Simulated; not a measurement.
**Molecular dynamics of BH4NO**

input.yaml

```yaml
crystal:
  periodic: [false, false, false]
  atoms:
    - { symbol: B, position_ang: [0.099134, -0.197937, 0.149096] }
    - { symbol: "N", position_ang: [-0.026316, 0.045256, 1.533286] }
    - { symbol: H, position_ang: [-0.92716, 0.13369, 1.998675] }
    - { symbol: H, position_ang: [0.779357, 0.147605, 2.152909] }
    - { symbol: O, position_ang: [1.36411, -0.300582, -0.399286] }
    - { symbol: H, position_ang: [1.331984, -0.468391, -1.356189] }
    - { symbol: H, position_ang: [-0.90961, -0.311543, -0.528391] }
basis:
  gaussian: { orbitals: def2-SVP }
hamiltonian:
  xc: blyp
  dispersion: d4
md:
  timestep: 0.5
  n_steps: 300
  ensemble: nvt_langevin
  temperature: 400.0
  initial_velocities: maxwell_boltzmann
  seed: 417092
  friction: 0.05
```

Command:

```bash
$ dft run input.yaml --threads 1 --pin off --max-ram 2048MiB --backend cpu --events-out ev --progress --plain --runs-dir out
```

It starts from a relaxed structure.

Output, in part (step lines, the closing report, with atoms numbered from 0):

```
md step     0: t =     0.00 fs  T =   342.9 K  F+E_penalty+E_count = -4276.53023541 eV  E_kin = 0.310224 eV  (26 SCF iters)
[... lines left out ...]
Total energy: -4276.24710937 eV, -157.1491827250 hartree
Atom 0 at     0.073467    -0.416054     0.141525 Å, force    -1.273893     0.923383     1.220990 eV/Å
Atom 1 at    -0.387965    -0.045246     1.463956 Å, force     0.784034    -0.347880    -1.707560 eV/Å
Atom 2 at    -1.331479    -0.243653     1.673208 Å, force    -1.651438    -0.060024     0.485944 eV/Å
Atom 3 at     0.172988     0.116804     2.293570 Å, force     0.414638    -0.070469     0.024792 eV/Å
Atom 4 at     1.413712    -0.439744    -0.042230 Å, force     0.219098     0.668077     2.377786 eV/Å
Atom 5 at     1.563589    -0.736141    -0.896293 Å, force     1.058823    -0.964414    -3.222360 eV/Å
Atom 6 at    -0.735411    -0.564160    -0.819795 Å, force     0.448738    -0.148674     0.820408 eV/Å
Dipole moment:    -0.076661    -0.106994     0.050698 e Å
```

The steps, from the saved trajectory:

```tsv
time (fs)	T (K)	potential energy less start (eV)
0	343	0.000
5	260	0.084
10	341	0.144
15	345	0.200
20	243	0.215
25	599	0.129
30	316	0.151
35	279	0.138
40	338	0.232
45	189	0.302
50	450	0.228
55	411	0.232
60	561	0.147
65	425	0.292
70	338	0.329
75	339	0.308
80	470	0.335
85	508	0.259
90	465	0.221
95	281	0.278
100	325	0.224
105	224	0.228
110	278	0.195
115	453	0.130
120	238	0.273
125	383	0.283
130	428	0.251
135	285	0.291
140	268	0.369
145	336	0.252
150	390	0.283
```

All steps were run. A run of 0.15 ps of so small a system gives no equilibrium averages.

The same pairs are bonded in the first frame and the last. Pairs count as bonded within 1.25 times the sum of covalent radii (0.12 Å more for H–H).

Last frame:

```xyz
7
Properties=species:S:1:pos:R:3
B 0.073 -0.416 0.141
N -0.388 -0.045 1.464
H -1.331 -0.244 1.673
H 0.173 0.117 2.294
O 1.414 -0.440 -0.042
H 1.564 -0.736 -0.896
H -0.735 -0.564 -0.820
```

The run took 2.9 min on 1 thread of Intel(R) Xeon(R) 6975P-C (Granite Rapids), on a shared host, peak memory 0.12 GiB.
